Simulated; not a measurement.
A run for the program: R-B3LYP/def2-TZVPPD on C2H2 (SMILES C#C) with ghost functions. Files ending in .json are basis or fitting sets from the Basis Set Exchange.

Input:
```yaml
crystal:
  periodic: [false, false, false]
  atoms:
    - {symbol: C, position_ang: [0.19554055, -0.12286014, 3.74376269]}
    - {symbol: C, position_ang: [-0.90862661, 0.29488111, 3.54743630]}
    - {symbol: H, position_ang: [1.17635576, -0.49412491, 3.91495029]}
    - {symbol: H, position_ang: [-1.88851389, 0.66535037, 3.36944413]}
basis:
  gaussian:
    orbitals: def2-TZVPPD.json
    ghost_atoms:
      - {symbol: Si, position_ang: [0.28503007, -0.06825027, 0.05125977]}
      - {symbol: H, position_ang: [1.12559523, 1.00353475, 0.62741118]}
      - {symbol: H, position_ang: [-1.14374990, 0.22837291, 0.29482541]}
      - {symbol: H, position_ang: [0.63804009, -1.36812702, 0.66242898]}
      - {symbol: H, position_ang: [0.52258807, -0.13895291, -1.41043215]}
hamiltonian:
  xc: {name: B3LYP}
scf: {lower_state_search: off}
```

The head of its log:

```
Functional definition: B3LYP
[...]
these checks for a lower state are left out or cut short: stability, starts, cluster_reference, orbital_swaps, neighbouring_geometries, increment
integrals: 0.11 GiB planned
976 factors; their error is unknown
mean field: 1.00 GiB planned
mean field evaluation 1: about -2100.4763 eV, gradient 4.5e1 eV
mean field evaluation 2: about -2099.1313 eV, gradient 4.8e1 eV
```

Question: What total energy does the run end on?

Answer: -77.3658 hartree.
